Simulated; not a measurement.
H3N, charge -1, doublet, at the geometry of the source list (a state made from the parent by changing its charge; the spin is typed, not shown lowest) (a gas-phase anion, which may not be bound at this level); REVPBE/STO-3G.

The input:
Input:
```yaml
crystal:
  periodic: [false, false, false]
  atoms:
    - {symbol: N, position_ang: [0.00090000, -0.00390000, 0.27590000]}
    - {symbol: H, position_ang: [-0.58120000, -0.74240000, -0.10050000]}
    - {symbol: H, position_ang: [-0.35390000, 0.87610000, -0.07850000]}
    - {symbol: H, position_ang: [0.93420000, -0.12990000, -0.09690000]}
basis:
  gaussian:
    orbitals: STO-3G
hamiltonian:
  xc: revpbe
total_charge: -1
magnetization: {spin_polarized: true, initial_magnetization: 1}
```

Output, abridged:

```
Functional definition: revPBE
100 factors; integrals over basis functions are off by at most 7.4e-6 eV
mean field evaluation 1: about -1502.4336 eV, gradient 5.6e0 eV
mean field evaluation 2: about -1502.4759 eV, gradient 5.0e0 eV
mean field evaluation 4: about -1502.6270 eV, gradient 1.3e-1 eV
mean field evaluation 8: about -1502.6173 eV, gradient 6.4e-5 eV
mean field -1502.61726341 eV, -55.2201659198 hartree, gradient 6.7e-5 eV, S^2 0.750435; 0 other end points of the search recorded, 0 dependent functions left out
reference -1502.61727846 eV, -55.2201664727 hartree; 6, 5 occupied and 2, 3 virtual orbitals, 100 factors
Total energy: -1502.61727846 eV, -55.2201664727 hartree
```
